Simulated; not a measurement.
System: cubic perovskite KNbO3 (cubic high-temperature phase). Method: PBE-D3(BJ) (PAW).

Settings: plane-wave cutoff 520 eV, 8×8×8 k mesh, Fermi–Dirac smearing 0.01 eV, no spin polarisation, scalar-relativistic PAW data made under PBE.

Cell (relaxed at this level):

Space group Pm-3m (No. 221); a = b = c = 4.0039 Å, α = β = γ = 90.00°

```
atom  site  symmetry       x       y       z
----  ----  --------  ------  ------  ------
K       1a      m-3m  0.0000  0.0000  0.0000
Nb      1b      m-3m  0.5000  0.5000  0.5000
O       3c    4/mm.m  0.0000  0.5000  0.5000
```

Q: Predict the bulk modulus B0, band gap, smallest direct gap on the k points sampled and pressure derivative B′ of the bulk modulus.

A: 
- bulk modulus B0: 183 GPa
- band gap: 1.56 eV
- smallest direct gap on the k points sampled: 2.21 eV
- pressure derivative B′ of the bulk modulus: 4.5

Note: the relaxation could not lower the start's symmetry, so the cell can be a saddle point above a distorted one.

Spin–orbit coupling is not included.

Computed values are for the static lattice.

Computing time: around 50 core-seconds (rough).
